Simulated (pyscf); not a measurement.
Single points on ωB97X-D3(BJ)/def2-SVP structures (PySCF, gas phase). MP2 and CC: frozen core, UHF for open shells. ΔMP2 is the change of the MP2 total energy from the triple- to the quadruple-zeta basis.

SMILES: [Cl][HfH2][Cl]
```xyz
5

Cl     0.8589     0.5409     0.7132
Hf    -1.1811    -0.4249     0.1474
Cl    -1.1225    -2.3939    -1.0913
H     -2.1516     0.8106    -0.7895
H     -2.1057    -0.7535     1.6914
```

How much does it cost (ΔH, 298 K, CCSD(T)/def2-TZVPP + ΔMP2(QZVPP)) to split Cl–HfH₂–Cl at its H–Hf bond into [Cl–HfH–Cl]• + H•?

H–Hf to [Cl–HfH–Cl]• + H•: 77.1 kcal/mol. The radicals are drawn with the spin at the cut bond; how far it spreads was not checked. The CCSD(T) − MP2 part came from the unnamed code, without density fitting, on the same reference. The frozen core leaves the outer d or s,p core shells of the metals and heavy elements correlated in the MP2 and CC values, and def2-TZVPP describes them poorly, which can shift differences by a few kcal/mol. Open-shell species with a d-block atom are single-reference here; other states, and whether the spin sits on metal or ligand, were not checked. Elements past Kr carry the def2 core potentials, without spin-orbit coupling.
